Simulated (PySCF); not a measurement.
Compound: C₄H₈F₂.
Structure used (PBE0-D3(BJ)/def2-SVP), in Å, numbered top down from 1:
```xyz
14
C4H8F2 angstrom
C      1.5224    0.4646    0.3378
C      0.5899    0.1174   -0.7982
F      1.2784   -0.6515   -1.7142
C     -0.6446   -0.6595   -0.3815
C     -1.4743    0.0114    0.6879
F     -1.4266   -0.8338   -1.5036
H      1.7931   -0.4356    0.9112
H      2.4456    0.8976   -0.0719
H      1.0728    1.1984    1.0211
H      0.2523    1.0304   -1.3228
H     -0.3164   -1.6621   -0.0502
H     -2.4074   -0.5519    0.8282
H     -0.9446    0.0428    1.6502
H     -1.7371    1.0397    0.3946
```

Level: CAM-B3LYP/def2-SVPD in PySCF, non-relativistic, on one gas-phase PBE0-D3(BJ)/def2-SVP geometry that isn't relaxed in the solvent. The solvent is an IEF-PCM continuum (Bondi radii, 1.10 Å for H, scaled by 1.2), and excitations are vertical TDDFT with non-equilibrium linear response and a frozen core. Specific hydrogen bonds and non-electrostatic terms are outside this model.

| run | E − E(gas) (kcal/mol) | HOMO (eV) | HOMO–LUMO gap (eV) | dipole (D) | lowest singlet (eV) | static polarisability (au) |
| --- | --- | --- | --- | --- | --- | --- |
| gas | 0.00 | -10.61 | 11.86 | 3.34 | 9.03 | 52.1 |
| P | -2.21 | -10.54 | 11.97 | 3.68 | 9.08 | 57.4 |
| Q | -4.01 | -10.50 | 12.04 | 3.98 | 9.11 | 62.4 |

**Question.** The runs were made in chloroform and cyclohexane. Which run belongs to which solvent?

**Answer.** P = cyclohexane, Q = chloroform. The dielectric constants are 2.017 (cyclohexane), 4.711 (chloroform), and the energy falls further as ε rises. The optical constants n² used for the excitations are 2.04, 2.09 in the same order. In this model the ground state sees the solvent through ε alone.

**Question.** How constant is the ratio of the lowering to (ε − 1)/(2ε + 1)?

**Answer.** 
```csv
solvent,(ε − 1)/(2ε + 1),E − E(gas) (kcal/mol),ratio (kcal/mol),polarisation term (kcal/mol)
cyclohexane,0.202,-2.21,-11.0,-2.37
chloroform,0.356,-4.01,-11.3,-4.53
```

The ratio changes by +2.8 % in size from cyclohexane to chloroform. The polarisation term is half the interaction of the solute with the induced surface charges.

The run took 25 s of wall time on one thread, x86-64 server (shared host). This is the whole response run at CAM-B3LYP/def2-SVPD in chloroform, SCF included.
